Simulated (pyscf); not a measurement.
F–GeH₂–GeH₃ + H atom (H•) -> F–GeH₂–GeH₂• + hydrogen (H₂), a hydrogen abstraction (doublet surface; Ge–H broken, H–H formed). Structures and frequencies: ωB97X-D3(BJ)/def2-SVP in PySCF. Energies in kcal/mol from the separated reactants.

Small-basis levels: PySCF, no dispersion term, spherical d functions. AM1 to PM7: differences of heats of formation from MOPAC, which are fitted to 298 K values and so differ in kind from electronic energies by zero-point and thermal terms. Open shells are spin-unrestricted. 

```csv
level,barrier,reaction energy
HF/STO-3G,9.7,-11.8
HF/3-21G,(withheld),-16.6
SVWN5/6-31G*+LANL2DZ,-5.5,-22.9
BP86/6-31G*+LANL2DZ,-2.0,-26.1
PBE/6-31G*+LANL2DZ,-0.3,-22.8
B3LYP/STO-3G,(withheld),-17.8
B3LYP/3-21G,-1.0,-23.0
B3LYP/6-31G*+LANL2DZ,-0.1,-25.1
B3LYP/6-311+G**+LANL2DZ,-0.1,-24.5
PBE/def2-SVP,-0.8,-19.2
PM6,-8.8,-52.0
PM7,-10.1,-64.5
ωB97M-D3(BJ)/def2-TZVP,(withheld),-21.9
```

### Question
Some entries are withheld; supply them.

### Answer

- HF/3-21G, barrier: 7.0
- B3LYP/STO-3G, barrier: 1.1
- ωB97M-D3(BJ)/def2-TZVP, barrier: 2.9

Against the last row the barrier runs from -13.0 (PM7) to +6.8 kcal/mol (HF/STO-3G). At SVWN5/6-31G*+LANL2DZ, BP86/6-31G*+LANL2DZ, PBE/6-31G*+LANL2DZ, B3LYP/3-21G, B3LYP/6-31G*+LANL2DZ, B3LYP/6-311+G**+LANL2DZ, PBE/def2-SVP, PM6, PM7 this geometry lies under one side, so the entry may be no barrier of that level: it is a single point on another level's saddle. ωB97M-D3(BJ)/def2-TZVP has limits of its own. One saddle was located; it need not be the lowest between these sides. The angle at the transferred H is 178°. In the def2 sets elements up to Kr have no core potential.
